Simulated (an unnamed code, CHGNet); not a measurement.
## How the lattice parameter c of 1T (CdI2-type) TiTe₂ moves with the method

No measured value is used here.

```json
[
 {"level (code)": "CHGNet 0.3.0", "value (Å)": "7.503"},
 {"level (code)": "LDA (unnamed code)", "value (Å)": "6.335"},
 {"level (code)": "PBE (unnamed code)", "value (Å)": "6.962"},
 {"level (code)": "PBEsol (unnamed code)", "value (Å)": "6.444"},
 {"level (code)": "PBEsol+SOC (unnamed code)", "value (Å)": "6.449"},
 {"level (code)": "PBE-D3(BJ) (unnamed code)", "value (Å)": "6.379"},
 {"level (code)": "PBE-D4 (unnamed code)", "value (Å)": "6.438"},
 {"level (code)": "r²SCAN (unnamed code)", "value (Å)": "6.901"},
 {"level (code)": "r²SCAN-D4 (unnamed code)", "value (Å)": "6.654"},
 {"level (code)": "HSE06 (unnamed code)", "value (Å)": "7.083"},
 {"level (code)": "HSE06-D3(BJ) (unnamed code)", "value (Å)": "6.237"},
 {"level (code)": "PBE0 (unnamed code)", "value (Å)": "7.037"}
]
```

CHGNet 0.3.0: its c is the longest here; it was trained on PBE and PBE+U data, which have no dispersion term. LDA: LDA has no dispersion term either, though it tends to give short spacings of layers, chains or molecules. PBE, r²SCAN, HSE06, PBE0: for this layered solid the relaxed cell lies over 5 % above the published volume, where the minimum can be shallow. PBE, PBEsol, PBEsol+SOC, r²SCAN, HSE06, PBE0: the cell comes from a level without a dispersion term, which matters for the spacing of layers, chains or molecules. HSE06, HSE06-D3(BJ), PBE0: exact exchange on metals is sensitive to the k mesh and can open a false gap. HSE06-D3(BJ): the run warned that the count of filled bands differs between k points. Cutoffs and k meshes differ between the levels. The unnamed code's density-functional and Hartree–Fock values are scalar-relativistic unless marked +SOC, with PAW data made under PBE.

Machine-learned potentials (CHGNet 0.3.0) are trained on DFT data: a solid inside that data is no test of them.

The unnamed code is a program for electronic structure.
